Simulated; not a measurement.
## How the surface energy of the (100) face (lowest termination tried) of rock-salt KBr moves with the method

No measured value is used here.

```tsv
level (code)	value (J/m²)
PBE	___
PBEsol	0.12
r²SCAN	0.13
```

Question: Some entries are withheld; supply them.

Answer: 
- PBE, value (J/m²): 0.10

Computed faces are unreconstructed. Each level is taken at its own relaxed cell. The program's density-functional and Hartree–Fock values are scalar-relativistic unless marked +SOC, with PAW data made under PBE.
